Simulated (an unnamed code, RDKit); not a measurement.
Isomers of C3H6O. Isolated molecules, 0 K electronic values unless said otherwise. One relaxed conformer stands for each flexible species; it need not be the lowest. Strings in code marks are SMILES.

Quantity: electronic energy of isomers of C3H6O relative to `CC(C)=O`, in kcal/mol. Force-field values (RDKit) are differences of steric energies, which aren't made for comparing isomers with other bonds.

Level 1: BLYP/cc-pVTZ // B3LYP-D3(BJ)/def2-TZVP (unnamed code)
Level 2: CAM-B3LYP/cc-pVTZ // B3LYP-D3(BJ)/def2-TZVP (unnamed code)
Level 3: LC-ωPBE/cc-pVTZ // B3LYP-D3(BJ)/def2-TZVP (unnamed code)
Level 4: UFF, relaxed from the DFT geometry (RDKit)

```json
[
 {"species": "`C=C(C)O` (C–C–O–H torsion 0°)", "level 2": "11.6", "level 3": "12.8", "level 4": "0.54"},
 {"species": "`C/C=C\\O` (C–C–O–H torsion 180°)", "level 2": "16.5", "level 3": "17.6", "level 4": "0.62"},
 {"species": "`C=CCO` (C–C–C–O torsion -128°, C–C–O–H torsion -169°)", "level 2": "24.0", "level 3": "25.9", "level 4": "-1.04"},
 {"species": "`C[C@@H]1CO1`", "level 2": "29.5", "level 3": "25.6", "level 4": "332.6"},
 {"species": "`C1COC1`", "level 2": "31.8", "level 3": "27.8", "level 4": "65.7"},
 {"species": "`C=COC` (C–C–O–C torsion 0°)", "level 2": "24.8", "level 3": "27.6", "level 4": "1.25"},
 {"species": "`OC1CC1` (H–O–C–C torsion 144°)", "level 2": "27.6", "level 3": "22.9", "level 4": "267.7"},
 {"species": "`C/C=C/O` (C–C–O–H torsion 180°)", "level 2": "17.3", "level 3": "18.4", "level 4": "-0.37"},
 {"species": "`CCC=O` (C–C–C–O torsion 124°)", "level 2": "8.04", "level 3": "8.11", "level 4": "-0.90"}
]
```

Question: What does level 1 give for each, and how far do the other levels lie from it on average?

Answer: 
- `C=C(C)O` (C–C–O–H torsion 0°): 12.0
- `C/C=C\O` (C–C–O–H torsion 180°): 16.2
- `C=CCO` (C–C–C–O torsion -128°, C–C–O–H torsion -169°): 24.1
- `C[C@@H]1CO1`: 31.0
- `C1COC1`: 35.1
- `C=COC` (C–C–O–C torsion 0°): 24.2
- `OC1CC1` (H–O–C–C torsion 144°): 31.6
- `C/C=C/O` (C–C–O–H torsion 180°): 16.8
- `CCC=O` (C–C–C–O torsion 124°): 7.58
Mean absolute difference from level 1, which has limits of its own, over these rows (drawn at random from the members that have all these levels): level 2 1.24 kcal/mol, level 3 3.43 kcal/mol, level 4 74.4 kcal/mol.
